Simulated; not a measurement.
The volume per atom in a series of structures.

Cell A: AgPt (R-3m), 2 atoms in the cell; this is a structure built by hand that this text hasn't matched to a measured one, k-point mesh 20×20×20 on the run's own vectors.
```xyz
2
Lattice="-1.4072 2.4374 0.0000 -2.8145 0.0000 0.0000 -1.4072 0.8125 4.7879" Properties=species:S:1:pos:R:3 pbc="T T T"
Ag    -1.4072     0.8125     4.7879
Pt    -2.8145     1.6249     2.3939
```

Cell B: AgPt (P4/mmm), 2 atoms in the cell; this is a structure built by hand that this text hasn't matched to a measured one, k-point mesh 16×16×12 on the run's own vectors.
```
AgPt
1.0
    2.79514     0.00000     0.00000
    0.00000     2.79514     0.00000
    0.00000     0.00000     4.24215
Ag Pt
1 1
Direct
  0.00000   0.00000   0.00000
  0.50000   0.50000   0.50000
```

Plane-wave PAW calculations with the program, its PAW set soft_1. Each column's cells are at rest at that level. The structures are the rest points that the relaxations reached, not proven lowest. The meshes named are those of the closing points.

Values (Å³):

```json
[
 {"cell": "A", "PBE": "16.42"},
 {"cell": "B", "PBE": "16.57"}
]
```

With PBE the value of B exceeds that of A by 0.15 Å³.
